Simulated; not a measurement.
Harmonic frequencies (cm⁻¹) at PBE0-D4/def2-TZVP from the program: 148, 180, 218, 246, 392, 447, 581, 870, 920, 1053, 1079, 1113, 1117, 1181, 1242, 1368, 1370, 1401, 1436, 1459, 1470, 1484, 1500, 1504, 1522, 2999, 3003, 3069, 3086, 3086, 3126, 3130, 3132.

Each molecule was computed in one conformer, which needn't be the lowest.

Q: Which molecule is it?
A. `NCCCF`
B. `CCNCF`
C. `CN(C)CF`
D. `CC(C)(N)F`

A: C.

Wall-clock times of runs on species here: PBE0-D4/def2-TZVP vibrational analysis (4 runs), 90 s to 2.6 min each. They ran on 4 threads of various AMD EPYC, Arm Neoverse and Intel Xeon processors (where recorded). Some shared hosts; development build.
